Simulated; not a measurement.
bcc Be (high-temperature phase) was calculated with PBE (plane waves, PAW).

Run with plane-wave cutoff 500 eV, scalar-relativistic PAW data made under PBE.

Computed at the level's own relaxed cell.

### Question
Predict the volume per atom and lattice parameter a.

### Answer

- volume per atom: 7.82 Å³/atom
- lattice parameter a: 2.501 Å

Note: symmetry holds this phase in the static calculation, where it need not be a minimum; the relaxation could not lower the start's symmetry, so the cell can be a saddle point above a distorted one.

The computed numbers hold no vibrational or temperature effects.

It cost very roughly 70 core-seconds of CPU time.

The program is a first-principles code.
